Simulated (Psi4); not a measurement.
# UB3LYP/aug-cc-pVTZ run of NH (SMILES [NH])

Aim: the vertical ionisation energy of NH at UB3LYP/aug-cc-pVTZ, from 2 runs. 

The calculation is run with Psi4 1.11.

### Step 1. Starting point

NH has 2 atoms, charge 0, and is taken as a triplet. SMILES: `[NH]`. The bond length is the measured one.

Bond lengths: N1–H2 1.036 Å.

### Step 2. Energy and gradient at UB3LYP/aug-cc-pVTZ

Contents of input.json:

```json
{
  "schema_name": "qcschema_input",
  "schema_version": 1,
  "molecule": {
    "schema_name": "qcschema_molecule",
    "schema_version": 2,
    "symbols": ["N", "H"],
    "geometry": [0.0, 0.0, 0.0, 0.0, 0.0, 1.95815311],
    "molecular_charge": 0,
    "molecular_multiplicity": 3,
    "fix_symmetry": "c1"
  },
  "driver": "gradient",
  "model": {
    "method": "b3lyp",
    "basis": "aug-cc-pVTZ"
  },
  "keywords": {
    "reference": "uks",
    "puream": true,
    "e_convergence": 1e-09,
    "d_convergence": 1e-08,
    "scf_type": "pk",
    "dft_radial_points": 99,
    "dft_spherical_points": 590,
    "maxiter": 100
  }
}
```

Run with:

```bash
$ psi4 --qcschema input.json -n 1 --memory 1600MB
```

stdout:

```text
Psi4 1.11 release

gradient() will perform analytic gradient computation.

   => Loading Basis Set <=

    Name: AUG-CC-PVTZ
    Role: ORBITAL
    Keyword: BASIS

         ---------------------------------------------------------
                                   SCF
                              UKS Reference
                        1 Threads,   1525 MiB Core
         ---------------------------------------------------------

  ==> Geometry <==

    Molecular point group: c1
    Full point group: C_inf_v

    Geometry (in Bohr), charge = 0, multiplicity = 3:

       Center              X                  Y                   Z               Mass
    ------------   -----------------  -----------------  -----------------  -----------------
         N            0.000000000000     0.000000000000    -0.131469522004    14.003074004430
         H            0.000000000000     0.000000000000     1.826683587996     1.007825032230

  Running in c1 symmetry.

  Rotational constants: A = ************  B =     16.69933  C =     16.69933 [cm^-1]
  Rotational constants: A = ************  B = 500633.39853  C = 500633.39853 [MHz]
  Nuclear repulsion =    3.574797069877748

  Charge       = 0
  Multiplicity = 3
  Electrons    = 8
  Nalpha       = 5
  Nbeta        = 3

  ==> Algorithm <==

  SCF Algorithm Type is PK.
  DIIS enabled.
  MOM disabled.
  Fractional occupation disabled.
  Guess Type is SAD.
  Energy threshold   = 1.00e-09
  Density threshold  = 1.00e-08
  Integral threshold = 1.00e-12

  ==> Primary Basis <==

  Basis Set: AUG-CC-PVTZ
    Blend: AUG-CC-PVTZ
    Number of shells: 23
    Number of basis functions: 69
    Number of Cartesian functions: 80
    Spherical Harmonics?: true
    Max angular momentum: 3

  ==> DFT Potential <==

   => LibXC <=

    Version 7.1.2

   => Composite Functional: B3LYP <=

    B3LYP Hyb-GGA Exchange-Correlation Functional

    Deriv               =              1
    GGA                 =           TRUE
    Meta                =          FALSE

    Exchange Hybrid     =           TRUE
    MP2 Hybrid          =          FALSE

   => Exchange Functionals <=

    0.0800   Slater exchange
    0.7200         Becke 88

   => Exact (HF) Exchange <=

    0.2000               HF

   => Correlation Functionals <=

    0.1900   Vosko, Wilk & Nusair (VWN5_RPA)
    0.8100   Lee, Yang & Parr

   => LibXC Density Thresholds  <==

    XC_HYB_GGA_XC_B3LYP:  1.00E-15

   => Molecular Quadrature <=

    Radial Scheme          =       TREUTLER
    Pruning Scheme         =           NONE
    Nuclear Scheme         =       TREUTLER

    Blocking Scheme        =         OCTREE
    BS radius alpha        =              1
    Pruning alpha          =              1
    Radial Points          =             99
    Spherical Points       =            590
    Total Points           =         114724
    Total Blocks           =            922
    Max Points             =            255
    Max Functions          =             69
    Weights Tolerance      =       1.00E-15

  ==> Integral Setup <==

  Using in-core PK algorithm.
   Calculation information:
      Number of atoms:                   2
      Number of AO shells:              23
      Number of primitives:             41
      Number of atomic orbitals:        80
      Number of basis functions:        69

      Integral cutoff                 1.00e-12
      Number of threads:                 1

  Performing in-core PK
  Using 5834640 doubles for integral storage.
  We computed 38226 shell quartets total.
  Whereas there are 38226 unique shell quartets.

  ==> DiskJK: Disk-Based J/K Matrices <==

    J tasked:                  Yes
    K tasked:                  Yes
    wK tasked:                  No
    Memory [MiB]:              915
    Schwarz Cutoff:          1E-12

  Cached 100.0% of DFT collocation blocks in 0.224 [GiB].

  Minimum eigenvalue in the overlap matrix is 4.7567414265E-04.
  Reciprocal condition number of the overlap matrix is 9.6490825209E-05.
    Using symmetric orthogonalization.

  ==> Pre-Iterations <==

  SCF Guess: Superposition of Atomic Densities via on-the-fly atomic UHF (no occupation information).

   -------------------------
    Irrep   Nso     Nmo
   -------------------------
     A         69      69
   -------------------------
    Total      69      69
   -------------------------

  ==> Iterations <==

                        Total Energy        Delta E     RMS |[F,P]|

   @UKS iter SAD:   -54.72162173267184   -5.47216e+01   0.00000e+00
   @UKS iter   1:   -55.20456524057450   -4.82944e-01   4.34205e-03 ADIIS/DIIS
   @UKS iter   2:   -55.19999430993106    4.57093e-03   4.47384e-03 ADIIS/DIIS
   @UKS iter   3:   -55.24503305752735   -4.50387e-02   2.43772e-04 ADIIS/DIIS
   @UKS iter   4:   -55.24520696950669   -1.73912e-04   3.33216e-05 DIIS
   @UKS iter   5:   -55.24521217761538   -5.20811e-06   1.04274e-05 DIIS
   @UKS iter   6:   -55.24521268422018   -5.06605e-07   2.80836e-06 DIIS
   @UKS iter   7:   -55.24521273398841   -4.97682e-08   4.98614e-07 DIIS
   @UKS iter   8:   -55.24521273589698   -1.90857e-09   5.70086e-08 DIIS
   @UKS iter   9:   -55.24521273591750   -2.05134e-11   3.53818e-09 DIIS
  Energy and wave function converged.

  ==> Post-Iterations <==

   Electrons on quadrature grid:
      Nalpha   =    5.0000000007 ; deviation = 7.109e-10
      Nbeta    =    3.0000000064 ; deviation = 6.408e-09
      Ntotal   =    8.0000000071 ; deviation = 7.119e-09

   @Spin Contamination Metric:   5.745826487E-03
   @S^2 Expected:                2.000000000E+00
   @S^2 Observed:                2.005745826E+00
   @S   Expected:                1.000000000E+00
   @S   Observed:                1.000000000E+00

    Orbital Energies [Eh]
    ---------------------

    Alpha Occupied:

       1A    -14.402616     2A     -0.850973     3A     -0.411752
       4A     -0.343968     5A     -0.343968

    Alpha Virtual:

       6A     -0.013646     7A      0.071956     8A      0.075176
       9A      0.075176    10A      0.092909    11A      0.154433
      12A      0.189288    13A      0.189288    14A      0.313835
      15A      0.336521    16A      0.336521    17A      0.392838
      18A      0.442148    19A      0.442148    20A      0.593205
      21A      0.593205    22A      0.610676    23A      0.637825
      24A      0.780505    25A      0.780505    26A      0.802989
      27A      0.802989    28A      0.851539    29A      1.130526
      30A      1.142515    31A      1.142515    32A      1.286670
      33A      1.286670    34A      1.288810    35A      1.288810
      36A      1.473950    37A      1.497736    38A      1.497736
      39A      1.556247    40A      1.556247    41A      1.861388
      42A      1.909601    43A      1.952607    44A      1.952607
      45A      2.872124    46A      3.015168    47A      3.015168
      48A      3.568204    49A      3.598596    50A      3.598596
      51A      3.716802    52A      3.716802    53A      4.191345
      54A      4.387023    55A      4.387023    56A      4.449393
      57A      4.449393    58A      4.525702    59A      4.567205
      60A      4.567205    61A      4.707388    62A      4.707388
      63A      4.834710    64A      4.834710    65A      5.526332
      66A      5.526332    67A      5.603731    68A      5.848149
      69A     11.110464

    Beta Occupied:

       1A    -14.363577     2A     -0.740312     3A     -0.367494

    Beta Virtual:

       4A     -0.121501     5A     -0.121501     6A     -0.008940
       7A      0.074398     8A      0.093369     9A      0.093369
      10A      0.100178    11A      0.162037    12A      0.193953
      13A      0.193953    14A      0.325408    15A      0.357839
      16A      0.357839    17A      0.402096    18A      0.455382
      19A      0.455382    20A      0.614843    21A      0.648455
      22A      0.648455    23A      0.655856    24A      0.784631
      25A      0.784631    26A      0.811214    27A      0.811214
      28A      0.864088    29A      1.159543    30A      1.167406
      31A      1.167406    32A      1.329071    33A      1.329071
      34A      1.377098    35A      1.377098    36A      1.493482
      37A      1.518244    38A      1.518244    39A      1.585182
      40A      1.585182    41A      1.892953    42A      1.937141
      43A      1.995805    44A      1.995805    45A      2.882153
      46A      3.110908    47A      3.110908    48A      3.590152
      49A      3.607797    50A      3.607797    51A      3.733341
      52A      3.733341    53A      4.230107    54A      4.406609
      55A      4.406609    56A      4.573545    57A      4.573545
      58A      4.576433    59A      4.731917    60A      4.731917
      61A      4.784177    62A      4.784177    63A      4.913243
      64A      4.913243    65A      5.574260    66A      5.574260
      67A      5.629490    68A      5.878899    69A     11.162951

    Final Occupation by Irrep:
              A
    DOCC [     3 ]
    SOCC [     2 ]
    NA   [     5 ]
    NB   [     3 ]

  @UKS Final Energy:   -55.24521273591750

   => Energetics <=

    Nuclear Repulsion Energy =              3.5747970698777483
    One-Electron Energy =                 -81.6413938472476275
    Two-Electron Energy =                  28.6201423487487716
    DFT Exchange-Correlation Energy =      -5.7987583072963940
    Empirical Dispersion Energy =           0.0000000000000000
    VV10 Nonlocal Energy =                  0.0000000000000000
    Total Energy =                        -55.2452127359175051

  UHF NO Occupations:
  HONO-2 :    3  A 1.9979511
  HONO-1 :    4  A 1.0000000
  HONO-0 :    5  A 1.0000000
  LUNO+0 :    6  A 0.0020489
  LUNO+1 :    7  A 0.0008251
  LUNO+2 :    8  A 0.0000014
  LUNO+3 :    9  A 0.0000000

Computation Completed

Properties will be evaluated at   0.000000,   0.000000,   0.000000 [a0]

Properties computed using the SCF density matrix

 Multipole Moments:

 ------------------------------------------------------------------------------------
     Multipole            Electronic (a.u.)      Nuclear  (a.u.)        Total (a.u.)
 ------------------------------------------------------------------------------------

 L = 1.  Multiply by 2.5417464519 to convert [e a0] to [Debye]
 Dipole X            :          0.0000000            0.0000000            0.0000000
 Dipole Y            :          0.0000000            0.0000000            0.0000000
 Dipole Z            :         -0.3070201            0.9063969            0.5993769
 Magnitude           :                                                    0.5993769

 ------------------------------------------------------------------------------------

	total time  =          3 seconds =       0.05 minutes

         ------------------------------------------------------------
                                   SCF GRAD
         ------------------------------------------------------------

  ==> Geometry <==

    Molecular point group: c1
    Full point group: C_inf_v

    Geometry (in Bohr), charge = 0, multiplicity = 3:

       Center              X                  Y                   Z               Mass
    ------------   -----------------  -----------------  -----------------  -----------------
         N            0.000000000000     0.000000000000    -0.131469522004    14.003074004430
         H            0.000000000000     0.000000000000     1.826683587996     1.007825032230

  Nuclear repulsion =    3.574797069877748

  ==> Basis Set <==

  Basis Set: AUG-CC-PVTZ
    Blend: AUG-CC-PVTZ
    Number of shells: 23
    Number of basis functions: 69
    Number of Cartesian functions: 80
    Spherical Harmonics?: true
    Max angular momentum: 3

  ==> DirectJKGrad: Integral-Direct SCF Gradients <==

    Gradient:                    1
    J tasked:                  Yes
    K tasked:                  Yes
    wK tasked:                  No
    Integrals threads:           1
    Schwarz Cutoff:          1E-12

  ==> DFT Potential <==

   => LibXC <=

    Version 7.1.2

   => Composite Functional: B3LYP <=

    B3LYP Hyb-GGA Exchange-Correlation Functional

    Deriv               =              1
    GGA                 =           TRUE
    Meta                =          FALSE

    Exchange Hybrid     =           TRUE
    MP2 Hybrid          =          FALSE

   => Exchange Functionals <=

    0.0800   Slater exchange
    0.7200         Becke 88

   => Exact (HF) Exchange <=

    0.2000               HF

   => Correlation Functionals <=

    0.1900   Vosko, Wilk & Nusair (VWN5_RPA)
    0.8100   Lee, Yang & Parr

   => LibXC Density Thresholds  <==

    XC_HYB_GGA_XC_B3LYP:  1.00E-15

   => Molecular Quadrature <=

    Radial Scheme          =       TREUTLER
    Pruning Scheme         =           NONE
    Nuclear Scheme         =       TREUTLER

    Blocking Scheme        =         OCTREE
    BS radius alpha        =              1
    Pruning alpha          =              1
    Radial Points          =             99
    Spherical Points       =            590
    Total Points           =         114724
    Total Blocks           =            922
    Max Points             =            255
    Max Functions          =             69
    Weights Tolerance      =       1.00E-15

  -Total Gradient:
     Atom            X                  Y                   Z
    ------   -----------------  -----------------  -----------------
       1        0.000000000000    -0.000000000000     0.002923131474
       2        0.000000000000     0.000000000000    -0.002923179117

	total time  =          1 seconds =       0.02 minutes

    Psi4 run time: 0:00:04.22
```

The result, in JSON:

```text
{
 "driver": "gradient",
 "model": {
  "method": "b3lyp",
  "basis": "aug-cc-pVTZ"
 },
 "success": true,
 "return_result": [7.902707891622492e-14, -5.581339025257523e-15, 0.0029231314736616887, 1.0177397238682188e-16, 8.420267896177643e-16, -0.002923179116591873],
 "properties": {
  "calcinfo_nbasis": 69,
  "calcinfo_nmo": 69,
  "calcinfo_nalpha": 5,
  "calcinfo_nbeta": 3,
  "calcinfo_natom": 2,
  "nuclear_repulsion_energy": 3.5747970698777483,
  "return_energy": -55.2452127359175,
  "return_gradient": [7.902707891622492e-14, -5.581339025257523e-15, 0.0029231314736616887, 1.0177397238682188e-16, 8.420267896177643e-16, -0.002923179116591873],
  "scf_one_electron_energy": -81.64139384724763,
  "scf_two_electron_energy": 28.62014234874877,
  "scf_xc_energy": -5.798758307296394,
  "scf_dipole_moment": [6.679407333208723e-17, 6.449610637298171e-16, 0.5993768696596309],
  "scf_total_energy": -55.2452127359175,
  "scf_total_gradient": [7.902707891622492e-14, -5.581339025257523e-15, 0.0029231314736616887, 1.0177397238682188e-16, 8.420267896177643e-16, -0.002923179116591873],
  "scf_iterations": 9
 }
}
```

Wall time 5.1 s (1 thread of Intel Xeon 6975P-C (Granite Rapids), shared host); peak memory 0.5 GiB.

(Part 1 of 2 ends here.)
